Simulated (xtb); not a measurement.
C4H7 (SMILES [CH-]1CCC1), charge -1, singlet, geometry from GFN2-xTB. Base run: xtb 6.7.1 with GFN2-xTB.

xtb was given this input:
```
$ xtb mol.xyz --gfn 2 --chrg -1 --uhf 0 --json

# file mol.xyz
11

C      0.00517132     1.09925244    -0.34269289
C     -0.00709196    -1.01871233    -0.00830742
C     -1.07652487     0.07011928     0.08516265
C      1.07848492     0.05524076     0.06995662
H      0.01625217     1.98354431     0.36244730
H     -0.01744288    -1.52642944    -0.97846478
H     -0.00686701    -1.79084704     0.77907723
H     -1.49140270     0.13217959     1.11834808
H     -1.94429847    -0.05926635    -0.58796451
H      1.50871792     0.11146630     1.09717884
H      1.93480455    -0.08604828    -0.61533597
```

Each row names what was changed in the base input (with any setting that the change needs).

```tsv
change	ΔE vs base (kcal/mol)	SCF cycles
base	0.000	10
charge = -2; multiplicity = 2	239.0	11
charge = 1; multiplicity = 1	412.0	12
charge = -1; multiplicity = 3	217.6	13
charge = 0; multiplicity = 4	399.4	12
charge = -1; multiplicity = 5	503.1	12
charge = 0; multiplicity = 2	119.0	10
```

All states are at the same geometry, so the differences are vertical. In GFN-xTB differences between charges lack an empirical shift and aren't ionisation energies, and spin states lack spin polarisation.
